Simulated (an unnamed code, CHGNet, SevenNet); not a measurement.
## InPS4 (I-4, No. 82): properties by level of theory

```json
[
 {"level (code)": "CHGNet 0.3.0", "lattice parameter a (Å)": "5.677", "lattice parameter c (Å)": "…"},
 {"level (code)": "CHGNet-r²SCAN", "lattice parameter a (Å)": "5.616", "lattice parameter c (Å)": "…"},
 {"level (code)": "SevenNet-0", "lattice parameter a (Å)": "5.881", "lattice parameter c (Å)": "8.924"},
 {"level (code)": "SevenNet-l3i5", "lattice parameter a (Å)": "…", "lattice parameter c (Å)": "…"},
 {"level (code)": "PBEsol (unnamed code)", "lattice parameter a (Å)": "5.660", "lattice parameter c (Å)": "8.951"}
]
```

### Question
What belongs in the gaps?

### Answer

- CHGNet 0.3.0, lattice parameter c (Å): 9.401
- CHGNet-r²SCAN, lattice parameter c (Å): 9.192
- SevenNet-l3i5, lattice parameter a (Å): 5.873
- SevenNet-l3i5, lattice parameter c (Å): 9.036

The unnamed code's density-functional and Hartree–Fock values are scalar-relativistic unless marked +SOC, with PAW data made under PBE.

Static lattice: no zero-point or thermal effects.

The unnamed code is a program for electronic structure.
